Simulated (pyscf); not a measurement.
Substitution at C: `[CH3][Al]([CH3])[Cl]` + `[CH3]` [doublet] -> `[CH3][CH3]` + `[CH3][Al][Cl]` [doublet]

Gas phase, doublet surface, charge 0. Bonds broken: C1–Al2. Bonds formed: C1–C11. Structures and frequencies: ωB97X-D3(BJ)/def2-SVP in PySCF.

Transition state (Å):

```xyz
14

C     -0.3619     1.4157     0.7237
Al    -1.7807    -0.1363     0.3613
C     -1.9810    -0.8405    -1.4566
Cl    -1.8075    -1.5876     1.9276
H     -0.4590     1.4461     1.8093
H     -0.7476     2.2293     0.1101
H      0.2602     0.6397     0.2470
H     -1.8584    -0.0661    -2.2317
H     -2.9756    -1.2986    -1.5925
H     -1.2369    -1.6347    -1.6448
C      1.4657     2.3678     0.8890
H      2.0827     1.7107     1.5134
H      1.2137     3.3201     1.3692
H      1.8363     2.4782    -0.1372
```

One imaginary mode, 1193i cm⁻¹; descent along it reached the two sides named.

```
bond    change  reactant side (Å)  saddle  product side
------  ------  -----------------  ------  ------------
C1–Al2  breaks              1.943   2.134           3.1
C1–C11   forms                3.8   2.067         1.528
```

Electronic energies relative to the separated reactants (eV):

```json
[
 {"level": "ωB97X-D3(BJ)/def2-TZVP", "barrier": "1.52", "reaction energy": "-0.48", "reverse barrier": "2.00"},
 {"level": "PBE/def2-TZVP", "barrier": "0.94", "reaction energy": "-0.68", "reverse barrier": "1.62"},
 {"level": "r²SCAN/def2-TZVP", "barrier": "1.17", "reaction energy": "-0.44", "reverse barrier": "1.61"},
 {"level": "B3LYP-D3(BJ)/def2-TZVP", "barrier": "1.25", "reaction energy": "-0.52", "reverse barrier": "1.77"},
 {"level": "PBE0-D3(BJ)/def2-TZVP", "barrier": "1.20", "reaction energy": "-0.59", "reverse barrier": "1.79"},
 {"level": "M06-2X/def2-TZVP", "barrier": "1.34", "reaction energy": "-0.59", "reverse barrier": "1.93"},
 {"level": "ωB97M-D3(BJ)/def2-TZVP", "barrier": "1.49", "reaction energy": "-0.45", "reverse barrier": "1.95"},
 {"level": "HF/def2-TZVP", "barrier": "2.27", "reaction energy": "-0.30", "reverse barrier": "2.57"}
]
```

With ωB97M-D3(BJ)/def2-TZVP energies and thermal terms (ideal gas, RRHO with modes under 100 cm⁻¹ raised to 100, one conformer), in eV:

```csv
T (K),ΔH‡,ΔH
298,1.59,-0.26
600,1.58,-0.33
900,1.60,-0.37
1200,1.62,-0.39
```

This is the saddle that the search found; another between the same sides may lie lower. The angle at the attacked C is 159°.
